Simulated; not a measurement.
`CC(F)=C=N` + H₂ → `CC=C=N` + H–F at 298.15 K and 1 bar (hydrogenolysis of a C–F bond).

Calculated with an electronic-structure code (gas phase, PBE0-D4/def2-TZVP geometries, no zero-point term in ΔE). CBS: MP2 limit from def2 TZ/QZ plus the TZ coupled-cluster correction, frozen cores. This one scheme is used for every species. One conformer a species, not always the lowest.

```
    species  CCSD(T)/CBS energy (Eh)  H − E (kJ/mol)  S (J/(mol·K))
`CC(F)=C=N`               -270.98196           189.2          305.6
         H₂                 -1.17544            35.1          130.4
   `CC=C=N`               -171.81187           207.0          286.8
        H–F               -100.39570            33.5          173.6
```

H − E and S are ideal-gas, rigid-rotor, harmonic terms from PBE0-D4/def2-TZVP, for one conformer and one mirror image of each species. For small species the MP2-based limit differs from directly extrapolated CCSD(T) by up to some mEh (0.8 for H₂); such offsets cancel only in part. 1 Eh = 2625.50 kJ/mol, R = 8.31446 J/(mol·K).

Question: By hand: ΔE, ΔH, ΔS and ΔG.

Answer: ΔE = (-171.81187) + (-100.39570) − (-270.98196) − (-1.17544) = -0.05017 Eh = -131.7 kJ/mol. Δ(H − E) = 207.0 + 33.5 − 189.2 − 35.1 = 16.2, so ΔH = -115.5 kJ/mol. ΔS = 286.8 + 173.6 − 305.6 − 130.4 = 24.4 J/(mol·K). ΔG = -115.5 − 298.15 × (24.4)/1000 = -122.8 kJ/mol.

Question: By hand: the equilibrium constant, and the temperature at which ΔG would vanish if ΔH and ΔS stayed fixed.

Answer: log₁₀ K = −ΔG/(RT ln 10) = 21.5. ΔH and −TΔS have one sign here, so there is no such temperature.

ΔH outweighs TΔS. A doubt of 5 kJ/mol in ΔE shifts log₁₀ K by 0.9 here. Other conformers and mirror images would add mixing entropy, several J/(mol·K) or more a flexible species. These are equilibria of isolated gas molecules and say nothing of rates. Largest T1 diagnostic: 0.013 (customary marks: 0.02 for closed shells, 0.045 for open ones).

Wall times of runs on species here (2 to 9 atoms): PBE0-D4/def2-TZVP relaxation (4 runs), 0.15 to 37 s each; PBE0-D4/def2-TZVP vibrational analysis (4 runs), 0.15 s to 2.3 min each. They ran on 2 threads of Arm Neoverse V1 or Arm Neoverse V2 (where recorded). Some hosts were shared with other jobs. The program was a development build.
